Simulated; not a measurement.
PdS (P4₂/m, No. 84)

Method: revPBE (plane waves, PAW).

Run with plane-wave cutoff 520 eV, scalar-relativistic PAW data made under PBE.

Cell (relaxed at this level):

```yaml
crystal:
  lattice:
    - [6.55824, 0.00000, 0.00000]
    - [0.00000, 6.55824, 0.00000]
    - [0.00000, 0.00000, 6.70728]
  atoms:
    - { symbol: Pd, position: [0.00000, 0.50000, 0.00000] }
    - { symbol: Pd, position: [0.50000, 0.00000, 0.50000] }
    - { symbol: Pd, position: [0.00000, 0.00000, 0.25000] }
    - { symbol: Pd, position: [0.00000, 0.00000, 0.75000] }
    - { symbol: Pd, position: [0.46846, 0.25675, 0.00000] }
    - { symbol: Pd, position: [0.53154, 0.74325, 0.00000] }
    - { symbol: Pd, position: [0.74325, 0.46846, 0.50000] }
    - { symbol: Pd, position: [0.25675, 0.53154, 0.50000] }
    - { symbol: S, position: [0.19277, 0.30785, 0.22759] }
    - { symbol: S, position: [0.80723, 0.69215, 0.22759] }
    - { symbol: S, position: [0.69215, 0.19277, 0.72759] }
    - { symbol: S, position: [0.30785, 0.80723, 0.72759] }
    - { symbol: S, position: [0.80723, 0.69215, 0.77241] }
    - { symbol: S, position: [0.19277, 0.30785, 0.77241] }
    - { symbol: S, position: [0.30785, 0.80723, 0.27241] }
    - { symbol: S, position: [0.69215, 0.19277, 0.27241] }
```

For PdS (P4₂/m, No. 84), the bulk modulus comes out as 103 GPa and the pressure derivative B′ of the bulk modulus is 5.4.

Note: the run has no spin polarisation, so it can have missed a magnetic state; the volume lies 6 % above that of the published cell; the bulk modulus comes from volumes at which shape and atoms were relaxed.
